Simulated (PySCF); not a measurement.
C$_{2}$H$_{6}$O, charge -1, doublet, at the geometry of the source list (a state made from the parent by changing its charge; the spin is typed, not shown lowest) (in this run its highest filled SCF level lies above zero, so its values depend strongly on the basis, on diffuse functions most of all). Base run: PySCF with PBE0/6-31G*.

Geometry (Å):
```xyz
9

C     -0.8693     0.2268     0.2046
C      0.3909    -0.3548    -0.4272
O      1.5555     0.3585    -0.0785
H     -1.7419    -0.3246    -0.1335
H     -0.9801     1.2707    -0.0767
H     -0.8165     0.1621     1.2906
H      0.4936    -1.4138    -0.1456
H      0.3339    -0.2917    -1.5161
H      1.6338     0.3667     0.8823
```
Charge -1, spin multiplicity 2.
Orbitals are unrestricted.
All else is at PySCF's defaults.

The base run was repeated with changes; each row names its change, and settings that it needs were set with it.

```tsv
change	E (Eh)	HOMO (eV)	<S^2>	core-seconds (rough)
base	-154.68472	6.39	0.751	9
functional = lc_wpbe	-154.76313	4.63	0.752	20
functional = pw6b95	-155.04293	6.44	0.751	10
functional = pbe; dispersion = d3zero	-154.67418	6.92	0.751	8
functional = blyp; dispersion = d3bjm	-154.81037	7.07	0.751	9
functional = mn12l	-154.68151	7.09	0.751	10
functional = lda,vwn	-153.56474	6.79	0.750	5
functional = wb97x	-154.80854	4.96	0.751	20
functional = hse06	-154.69879	6.74	0.751	20
functional = m06l	-154.83633	7.03	0.751	10
functional = blyp	-154.79713	7.07	0.751	9
functional = r2scan	-154.77319	6.84	0.753	10
functional = wb97m_v	-154.77302	4.94	0.751	200
```

Totals shift with the method and basis; they matter in differences.

Open shells are given as the SCF converged; they aren't shown to be the lowest states, and a large step between rows can be another state.
